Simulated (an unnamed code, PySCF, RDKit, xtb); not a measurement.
# Which structure has the formula CH3BLi?

Only the formula CH3BLi is given (odd number of electrons). Aim: find the structure of lowest free energy at 298.15 K, then its properties.

Plan: many cheap relaxations first (GFN2-xTB), then density-functional screening, relaxation at PBE0-D3(BJ)/def2-SVP, vibrations and a final energy. The numbers are computed, not measured.

6 further runs of the same task are left out: 6 set aside as unsound or not needed.

**1. Possible bonding patterns**

All bonding patterns within simple valence rules are listed by program: one Lewis structure each, at most two rings and one unusual centre or charged pair. O–O, O–halogen and N–halogen bonds and N–N–N chains are not drawn. That gives 6 candidates.

```
label           SMILES     spin
 c180  [BH+][Li-][CH2]  doublet
 c601  [LiH-][B+][CH2]  doublet
 c620    [Li][BH][CH2]  doublet
 c675        [Li][CH]B  doublet
 c682    [Li][CH2][BH]  doublet
 c783         [Li][B]C  doublet
```

Candidates are built by distance geometry, with a force field where one applies, in up to four conformers (letters a to d). 10 starts with atoms placed at random are added, to find patterns that the rules miss.

**2. Search with GFN2-xTB**

All 16 starts are relaxed the same way. One of them, c682a (enumerated, embedded by distance geometry and UFF), in full:

start.xyz

```xyz
6
c682a
C      0.981259     1.261357    -2.177762
B      1.819306    -0.017478    -2.314311
Li     0.333558     1.507479    -0.271460
H      1.537160     2.231438    -2.489832
H      0.019782     1.196890    -2.869729
H      1.543012    -0.851831    -3.038716
```

On the command line:

```bash
xtb start.xyz --gfn 2 --opt --uhf 1
```

Output, cut to the lines that bear on the results:

```text
* xtb version 6.7.1
[...]
          :  # basis functions                  15          :
[...]
          :  # electrons                        11          :
[...]
          :  Hamiltonian                  GFN2-xTB          :
[...]
          :  net charge                          0          :
          :  unpaired electrons                  1          :
[...]
   *** convergence criteria satisfied after 19 iterations ***
[...]
   *** GEOMETRY OPTIMIZATION CONVERGED AFTER 24 ITERATIONS ***
[...]
   *** convergence criteria satisfied after 3 iterations ***
[...]
         ::                     SUMMARY                     ::
         :::::::::::::::::::::::::::::::::::::::::::::::::::::
         :: total energy              -5.058892978083 Eh    ::
         :: gradient norm              0.000449422746 Eh/a0 ::
         :: HOMO-LUMO gap              2.302696112699 eV    ::
         ::.................................................::
         :: SCC energy                -5.145073596358 Eh    ::
         :: -> isotropic ES            0.039775298809 Eh    ::
         :: -> anisotropic ES          0.007170975808 Eh    ::
         :: -> anisotropic XC          0.000050752982 Eh    ::
         :: -> dispersion             -0.001671350914 Eh    ::
         :: repulsion energy           0.086180618275 Eh    ::
         :: add. restraining           0.000000000000 Eh    ::
         :: total charge              -0.000000000000 e     ::
         :::::::::::::::::::::::::::::::::::::::::::::::::::::
[...]
         6        1.0000           -0.2523104              -6.8657 (HOMO)
         7                         -0.1676878              -4.5630 (LUMO)
[...]
          | TOTAL ENERGY               -5.058892978083 Eh   |
          | GRADIENT NORM               0.000449422746 Eh/α |
          | HOMO-LUMO GAP               2.302696112699 eV   |
           -------------------------------------------------
[...]
```

**3. Distinct minima at GFN2-xTB**

16 of the 16 relaxations converged; 11 ended on a minimum already found. 5 distinct structures remain:

```
label             start       SMILES after     spin  energy (kcal/mol)
 c812  random and drawn  [Li]1[BH][CH2]1 ‡  doublet                0.0
 c138            random  [LiH]1[BH][CH]1 ‡  doublet                3.8
 c977  random and drawn  [Li]1[BH2][CH]1 ‡  doublet                7.1
 c566            random  [LiH]1[B][CH2]1 ‡  doublet               22.3
c783a             drawn           [Li][B]C  doublet               26.0
```

‡ marks the bonded skeleton alone, with all bonds drawn single: no Lewis structure was assigned that passes a check against the bond lengths.

GFN2-xTB has no spin polarisation, so it can't rank spin states and is rough for open shells.

**4. Single points on the low minima**

A choice of the minima (the low ones first, few conformers of a pattern, up to a cap) and the lowest that fell apart get a single point at r2SCAN-D4/def2-SVP on the tight-binding geometry, and one at HF/STO-3G for comparison. The first, c812:

input.yaml

```yaml
crystal:
  periodic: [false, false, false]
  atoms:
    - {symbol: C, position_ang: [0.066611, 0.413159, 0.636281]}
    - {symbol: B, position_ang: [-0.053494, 0.015837, -0.727577]}
    - {symbol: Li, position_ang: [-1.452624, -1.213787, 0.022475]}
    - {symbol: H, position_ang: [-0.488013, 0.045051, 1.510199]}
    - {symbol: H, position_ang: [0.776000, 1.176930, 0.945082]}
    - {symbol: H, position_ang: [0.488070, 0.350770, -1.711529]}
basis:
  gaussian: {orbitals: def2-SVP}
magnetization: {spin_polarized: true, initial_magnetization: 1}
hamiltonian: {xc: {name: r2SCAN}, dispersion: d4}
scf: {lower_state_search: "off"}
```

On the command line:

```bash
dft run input.yaml --threads 1 --pin off --max-ram 2610MiB --events-out events.jsonl --progress --plain --runs-dir runs
```

Output, cut to the lines that bear on the results:

```text
Warning: RAYON_NUM_THREADS=1 ignored (pool sized by the plan → 1); use --threads N
Functional definition: r2SCAN
  name "r2SCAN"
[...]
622 factors; their error is unknown
[...]
mean field -1961.73225351 eV, -72.0923306065 hartree, gradient 4.3e-6 eV, S^2 0.761304; 0 other end points of the search recorded, 0 dependent functions left out
reference -1961.73227367 eV, -72.0923313474 hartree; 9, 8 occupied and 43, 44 virtual orbitals, 622 factors
Total energy: -1961.74707749 eV, -72.0928753778 hartree
Checks for a lower state left out: stability, starts, cluster_reference, orbital_swaps, neighbouring_geometries, increment
```

Run time: 2.4 s. Hardware: 1 thread of Arm Neoverse V1, shared host.

Relative energies in kcal/mol, each column from its lowest structure that stays in one piece:

```
label             SMILES     spin  GFN2-xTB  HF/STO-3G  r2SCAN-D4/def2-SVP
 c812  [Li]1[BH][CH2]1 ‡  doublet       0.0        9.0                 0.0
 c977  [Li]1[BH2][CH]1 ‡  doublet       7.1        0.0                 3.2
 c138  [LiH]1[BH][CH]1 ‡  doublet       3.8       40.4                52.9
 c566  [LiH]1[B][CH2]1 ‡  doublet      22.3       62.4                69.3
```

‡ marks the bonded skeleton alone, with all bonds drawn single: no Lewis structure was assigned that passes a check against the bond lengths.

**5. Third filter: density-functional geometries**

3 candidates are relaxed at PBE0-D3(BJ)/def2-SVP (chosen among the lowest in one piece); 1 did not finish. The first, c812:

calc.py

```python
from pyscf import gto, dft
from pyscf.geomopt.geometric_solver import kernel as optimise

mol = gto.M(
    atom='''
C        0.066611       0.413159       0.636281
B       -0.053494       0.015837      -0.727577
Li      -1.452624      -1.213787       0.022475
H       -0.488013       0.045051       1.510199
H        0.776000       1.176930       0.945082
H        0.488070       0.350770      -1.711529
''',
    verbose=3,
    spin=1,
    basis='def2-svp',
    charge=0,
    max_memory=1860,
)

calc0 = dft.UKS(mol)
calc0.xc = 'pbe0'
calc0 = calc0.density_fit(auxbasis='def2-universal-jkfit')
calc0.grids.level = 4
calc0.disp = 'd3bj'
calc0.max_cycle = 100
calc0.conv_tol = 1e-10
converged, mol_eq = optimise(calc0, maxsteps=100, convergence_set='GAU_TIGHT')
print('converged:', converged)
print(mol_eq.tostring())

calc0.reset(mol_eq)
mol = mol_eq
calc0.kernel()
if not calc0.converged:
    calc0 = calc0.newton().run(calc0.mo_coeff, calc0.mo_occ)
e_tot = calc0.e_tot
print('Final energy', e_tot)
```

On the command line:

```bash
OMP_NUM_THREADS=1 python calc.py
```

Output:

```text
#|     Arguments passed to driver run_optimizer():      |#
convergence_set           GAU_TIGHT
maxiter                   100
----------------------------------------------------------
Custom engine selected.
Bonds will be generated from interatomic distances less than 1.20 times sum of covalent radii
18 internal coordinates being used (instead of 18 Cartesians)
Internal coordinate system (atoms numbered from 1):
Distance 1-2
Distance 1-3
Distance 1-4
Distance 1-5
Distance 2-3
Distance 2-6
Angle 2-1-5
Angle 4-1-5
Angle 1-2-6
Angle 3-2-6
Angle 1-3-2
LinearAngleX 3-1-5
LinearAngleY 3-1-5
Out-of-Plane 1-2-3-4
Out-of-Plane 1-2-3-5
Out-of-Plane 1-2-4-5
Out-of-Plane 1-3-4-5
Out-of-Plane 2-1-3-6
Dihedral 3-1-2-6
Dihedral 4-1-2-3
Dihedral 4-1-2-6
Dihedral 5-1-2-3
Dihedral 5-1-2-6
Dihedral 4-1-3-2
Dihedral 6-2-3-1
Translation-X 1-6
Translation-Y 1-6
Translation-Z 1-6
Rotation-A 1-6
Rotation-B 1-6
Rotation-C 1-6
> ===== Optimization Info: ====
> Job type: Energy minimization
> Maximum number of optimization cycles: 100
> Initial / maximum trust radius (Angstrom): 0.100 / 0.300
> Convergence Criteria:
> Will converge when all 5 criteria are reached:
>  |Delta-E| < 1.00e-06
>  RMS-Grad  < 1.00e-05
>  Max-Grad  < 1.50e-05
>  RMS-Disp  < 4.00e-05
>  Max-Disp  < 6.00e-05
> === End Optimization Info ===

Geometry optimization cycle 1
Cartesian coordinates (Angstrom)
 Atom        New coordinates             dX        dY        dZ
   C   0.066611   0.413159   0.636281   -0.000000  0.000000 -0.000000
   B  -0.053494   0.015837  -0.727577    0.000000  0.000000  0.000000
  Li  -1.452624  -1.213787   0.022475    0.000000  0.000000  0.000000
   H  -0.488013   0.045051   1.510199    0.000000  0.000000  0.000000
   H   0.776000   1.176930   0.945082    0.000000 -0.000000  0.000000
   H   0.488070   0.350770  -1.711529    0.000000 -0.000000  0.000000

WARN: Mole.unit (angstrom) is changed to Bohr

WARN: HOMO -0.210248717812743 >= LUMO -0.210248717812744

converged SCF energy = -72.0348708120436  <S^2> = 0.75920095  2S+1 = 2.0091799
--------------- DFUKS_Scanner gradients ---------------
         x                y                z
0 C     0.0181133037     0.0165708989    -0.0063401418
1 B    -0.0077853310    -0.0062533836     0.0072684285
2 Li    -0.0018879114    -0.0042330370    -0.0116301736
3 H     0.0034936875     0.0023135721    -0.0056955680
4 H    -0.0061036670    -0.0061821014    -0.0008103455
5 H    -0.0058308080    -0.0022135459     0.0172106313
----------------------------------------------
cycle 1: E = -72.034870812  dE = -72.0349  norm(grad) = 0.0375953
Step    0 : Gradient = 1.535e-02/2.536e-02 (rms/max) Energy = -72.0348708120
Hessian Eigenvalues: 2.36068e-02 2.67911e-02 4.99900e-02 ... 3.38414e-01 3.51418e-01 4.00290e-01

Geometry optimization cycle 2
Cartesian coordinates (Angstrom)
 Atom        New coordinates             dX        dY        dZ
   C   0.029110   0.375797   0.634162   -0.037501 -0.037362 -0.002119
   B  -0.009541   0.050273  -0.772331    0.043953  0.034436 -0.044754
  Li  -1.422879  -1.158291   0.149730    0.029745  0.055496  0.127255
   H  -0.533595   0.000345   1.513739   -0.045582 -0.044706  0.003540
   H   0.744808   1.147850   0.953267   -0.031192 -0.029080  0.008185
   H   0.528693   0.371832  -1.803816    0.040623  0.021062 -0.092287
converged SCF energy = -72.042365163394  <S^2> = 0.75774225  2S+1 = 2.0077273
--------------- DFUKS_Scanner gradients ---------------
         x                y                z
0 C     0.0066501764     0.0073829250     0.0040230520
1 B    -0.0009038548    -0.0002483135     0.0033469207
2 Li    -0.0071760965    -0.0082178484    -0.0055297641
3 H     0.0005154449     0.0009590442     0.0021206705
4 H     0.0004809970     0.0000724441    -0.0019865186
5 H     0.0004332642     0.0000502208    -0.0019761334
----------------------------------------------
cycle 2: E = -72.0423651634  dE = -0.00749435  norm(grad) = 0.017046
Step    1 : Displace = 8.629e-02/1.420e-01 (rms/max) Trust = 1.000e-01 (=) Grad = 6.959e-03/1.223e-02 (rms/max) E (change) = -72.0423651634 (-7.494e-03) Quality = 1.359
Hessian Eigenvalues: 2.36066e-02 2.67910e-02 3.19853e-02 ... 3.42474e-01 3.56729e-01 4.23635e-01

Geometry optimization cycle 3
Cartesian coordinates (Angstrom)
 Atom        New coordinates             dX        dY        dZ
   C   0.001655   0.345179   0.616518   -0.027455 -0.030618 -0.017644
   B   0.024276   0.076728  -0.807588    0.033816  0.026455 -0.035257
  Li  -1.345053  -1.048749   0.308802    0.077826  0.109541  0.159072
   H  -0.601974  -0.081451   1.445835   -0.068379 -0.081796 -0.067904
   H   0.709341   1.116436   0.970930   -0.035467 -0.031415  0.017663
   H   0.548374   0.379759  -1.859638    0.019681  0.007926 -0.055822
converged SCF energy = -72.0439042075449  <S^2> = 0.75672744  2S+1 = 2.0067162
--------------- DFUKS_Scanner gradients ---------------
         x                y                z
0 C    -0.0059026221    -0.0041954172     0.0079759710
1 B     0.0067131197     0.0068262368     0.0010106517
2 Li    -0.0007711559     0.0006425294     0.0068620289
3 H    -0.0059550397    -0.0065987635    -0.0035024829
4 H     0.0050302579     0.0039336137    -0.0050490342
5 H     0.0008826708    -0.0006095310    -0.0072945437
----------------------------------------------
cycle 3: E = -72.0439042075  dE = -0.00153904  norm(grad) = 0.0216505
Step    2 : Displace = 1.084e-01/2.079e-01 (rms/max) Trust = 1.414e-01 (+) Grad = 8.839e-03/1.077e-02 (rms/max) E (change) = -72.0439042075 (-1.539e-03) Quality = 0.520
Hessian Eigenvalues: 2.36066e-02 2.67911e-02 4.03969e-02 ... 3.42124e-01 3.59168e-01 4.23378e-01

[... 9 lines left out ...]
converged SCF energy = -72.0450864750437  <S^2> = 0.75708153  2S+1 = 2.007069
[... 22 lines left out ...]
converged SCF energy = -72.0454675516289  <S^2> = 0.75710258  2S+1 = 2.00709
[... 22 lines left out ...]
converged SCF energy = -72.0456541028938  <S^2> = 0.75711971  2S+1 = 2.0071071
[... 22 lines left out ...]
converged SCF energy = -72.0456835168503  <S^2> = 0.75717663  2S+1 = 2.0071638
[... 22 lines left out ...]
converged SCF energy = -72.0457007498691  <S^2> = 0.75718721  2S+1 = 2.0071743
[... 22 lines left out ...]
converged SCF energy = -72.0457055187438  <S^2> = 0.75718321  2S+1 = 2.0071704
[... 21 lines left out ...]
   H   0.555222   0.395489  -1.814094    0.001059  0.001222  0.000916
converged SCF energy = -72.0457064938928  <S^2> = 0.75717712  2S+1 = 2.0071643
--------------- DFUKS_Scanner gradients ---------------
         x                y                z
0 C     0.0000921192     0.0000325807    -0.0002832671
1 B     0.0000449620     0.0000439292     0.0000027146
2 Li    -0.0000990393    -0.0000802840     0.0000796479
3 H     0.0000091408     0.0000229863     0.0000734472
4 H    -0.0000544537    -0.0000193121     0.0001643797
5 H     0.0000042537    -0.0000026444    -0.0000362010
----------------------------------------------
cycle 10: E = -72.0457064939  dE = -9.75149e-07  norm(grad) = 0.000392486
Step    9 : Displace = 1.165e-03/1.785e-03 (rms/max) Trust = 3.000e-01 (=) Grad = 1.602e-04/2.996e-04 (rms/max) E (change) = -72.0457064939 (-9.751e-07) Quality = 1.444
Hessian Eigenvalues: 2.36054e-02 2.67727e-02 2.92631e-02 ... 3.43238e-01 3.66451e-01 4.21403e-01

Geometry optimization cycle 11
Cartesian coordinates (Angstrom)
 Atom        New coordinates             dX        dY        dZ
   C   0.004532   0.343997   0.597101   -0.000405 -0.000354  0.000219
   B  -0.012936   0.038054  -0.816664   -0.000243 -0.000228  0.000079
  Li  -1.344651  -1.056295   0.271131    0.000276  0.000250  0.000030
   H  -0.565145  -0.040481   1.467947   -0.000102  0.000015  0.000398
   H   0.701624   1.108242   0.968189    0.000320 -0.000062 -0.001818
   H   0.555853   0.396300  -1.813104    0.000631  0.000811  0.000990
converged SCF energy = -72.0457070857614  <S^2> = 0.75717353  2S+1 = 2.0071607
--------------- DFUKS_Scanner gradients ---------------
         x                y                z
0 C     0.0000021117    -0.0000164376    -0.0000863261
1 B     0.0000472728     0.0000374583    -0.0000385926
2 Li    -0.0000352141    -0.0000185312     0.0000726945
3 H    -0.0000072511    -0.0000049462     0.0000151016
4 H    -0.0000144084    -0.0000043398     0.0000436003
5 H     0.0000044712     0.0000040278    -0.0000057671
----------------------------------------------
cycle 11: E = -72.0457070858  dE = -5.91869e-07  norm(grad) = 0.000149077
Step   10 : Displace = 1.011e-03/1.818e-03 (rms/max) Trust = 3.000e-01 (=) Grad = 6.086e-05/8.790e-05 (rms/max) E (change) = -72.0457070858 (-5.919e-07) Quality = 1.257
Hessian Eigenvalues: 2.36046e-02 2.67468e-02 2.89005e-02 ... 3.42209e-01 3.67129e-01 4.22119e-01

Geometry optimization cycle 12
Cartesian coordinates (Angstrom)
 Atom        New coordinates             dX        dY        dZ
   C   0.004491   0.344001   0.597299   -0.000041  0.000004  0.000198
   B  -0.013036   0.037993  -0.816476   -0.000100 -0.000061  0.000188
  Li  -1.344474  -1.056232   0.270683    0.000177  0.000063 -0.000448
   H  -0.565087  -0.040348   1.468196    0.000059  0.000133  0.000249
   H   0.701862   1.108353   0.967606    0.000238  0.000111 -0.000583
   H   0.555867   0.396368  -1.812788    0.000014  0.000069  0.000317
converged SCF energy = -72.0457071972864  <S^2> = 0.75717427  2S+1 = 2.0071614
--------------- DFUKS_Scanner gradients ---------------
         x                y                z
0 C    -0.0000111462    -0.0000130832    -0.0000056606
1 B     0.0000183593     0.0000129545    -0.0000178536
2 Li    -0.0000053410     0.0000010252     0.0000237106
3 H    -0.0000041125    -0.0000053562    -0.0000023216
4 H    -0.0000007712     0.0000003083     0.0000004289
5 H    -0.0000000124     0.0000013642     0.0000023578
----------------------------------------------
cycle 12: E = -72.0457071973  dE = -1.11525e-07  norm(grad) = 4.24517e-05
Step   11 : Displace = 3.832e-04/5.744e-04 (rms/max) Trust = 3.000e-01 (=) Grad = 1.733e-05/2.870e-05 (rms/max) E (change) = -72.0457071973 (-1.115e-07) Quality = 1.184
Hessian Eigenvalues: 2.36029e-02 2.67413e-02 3.04707e-02 ... 3.42197e-01 3.66094e-01 4.21714e-01

Geometry optimization cycle 13
Cartesian coordinates (Angstrom)
 Atom        New coordinates             dX        dY        dZ
   C   0.004558   0.344081   0.597349    0.000067  0.000080  0.000049
   B  -0.013035   0.038008  -0.816409    0.000002  0.000015  0.000067
  Li  -1.344402  -1.056216   0.270483    0.000072  0.000015 -0.000200
   H  -0.565015  -0.040250   1.468252    0.000071  0.000098  0.000056
   H   0.701960   1.108440   0.967575    0.000098  0.000087 -0.000031
   H   0.555810   0.396305  -1.812785   -0.000057 -0.000063  0.000003
converged SCF energy = -72.0457072059669  <S^2> = 0.75717513  2S+1 = 2.0071623
--------------- DFUKS_Scanner gradients ---------------
         x                y                z
0 C    -0.0000025252    -0.0000028927     0.0000021202
1 B     0.0000024621     0.0000005345    -0.0000015026
2 Li    -0.0000003833     0.0000014790     0.0000018624
3 H    -0.0000008528    -0.0000019819    -0.0000013396
4 H    -0.0000004773     0.0000001192    -0.0000018773
5 H    -0.0000012494    -0.0000000501     0.0000013785
----------------------------------------------
cycle 13: E = -72.045707206  dE = -8.68054e-09  norm(grad) = 6.87949e-06
Step   12 : Displace = 1.178e-04/2.203e-04 (rms/max) Trust = 3.000e-01 (=) Grad = 2.809e-06/4.386e-06 (rms/max) E (change) = -72.0457072060 (-8.681e-09) Quality = 0.996
Hessian Eigenvalues: 2.35901e-02 2.66676e-02 3.03555e-02 ... 3.42288e-01 3.65637e-01 4.20463e-01

Geometry optimization cycle 14
Cartesian coordinates (Angstrom)
 Atom        New coordinates             dX        dY        dZ
   C   0.004604   0.344128   0.597343    0.000046  0.000047 -0.000005
   B  -0.013005   0.038038  -0.816410    0.000030  0.000030 -0.000001
  Li  -1.344361  -1.056194   0.270462    0.000041  0.000023 -0.000022
   H  -0.564972  -0.040193   1.468251    0.000043  0.000057 -0.000001
   H   0.702006   1.108484   0.967580    0.000046  0.000044  0.000005
   H   0.555825   0.396308  -1.812807    0.000015  0.000003 -0.000022
converged SCF energy = -72.0457072060861  <S^2> = 0.75717538  2S+1 = 2.0071626
--------------- DFUKS_Scanner gradients ---------------
         x                y                z
0 C     0.0000000400    -0.0000006421     0.0000003421
1 B     0.0000000494    -0.0000013278     0.0000012072
2 Li    -0.0000007882     0.0000005500    -0.0000008690
3 H    -0.0000000499    -0.0000009712    -0.0000000459
4 H    -0.0000012043    -0.0000003438    -0.0000004966
5 H    -0.0000010725    -0.0000000576     0.0000005023
----------------------------------------------
cycle 14: E = -72.0457072061  dE = -1.19144e-10  norm(grad) = 3.09861e-06
Step   13 : Displace = 2.036e-05/2.981e-05 (rms/max) Trust = 3.000e-01 (=) Grad = 1.265e-06/1.795e-06 (rms/max) E (change) = -72.0457072061 (-1.191e-10) Quality = 0.301
Hessian Eigenvalues: 2.35901e-02 2.66676e-02 3.03555e-02 ... 3.42288e-01 3.65637e-01 4.20463e-01
Converged! =D

converged: True
C           0.00460420        0.34412803        0.59734344
B          -0.01300465        0.03803819       -0.81640990
Li         -1.34436101       -1.05619378        0.27046151
H          -0.56497237       -0.04019285        1.46825065
H           0.70200599        1.10848395        0.96757955
H           0.55582483        0.39630813       -1.81280691

WARN: HOMO -0.196753880036026 >= LUMO -0.196753880036025

converged SCF energy = -72.0457072060902  <S^2> = 0.75717556  2S+1 = 2.0071627
Final energy -72.04570720609019
```

Energy change by step (eV): 0.0000, -0.2039, -0.2458, -0.2780, -0.2884, -0.2934, -0.2942, -0.2947, -0.2948, -0.2949, -0.2949, -0.2949, -0.2949, -0.2949.

After the run. Bond lengths: C1–B2 1.447 Å, C1–Li3 1.972 Å, B2–Li3 2.037 Å, C1–H4 1.109 Å, C1–H5 1.099 Å, B2–H6 1.202 Å. Angles: C1–B2–Li3 66.4°, B2–C1–Li3 71.3°, C1–Li3–B2 42.3°, C1–B2–H6 137.8°, Li3–B2–H6 155.7°, B2–C1–H4 133.4°, B2–C1–H5 119.0°, Li3–C1–H4 62.1°, Li3–C1–H5 169.7°, H4–C1–H5 107.6°.

(Continued in part 2 of 3.)
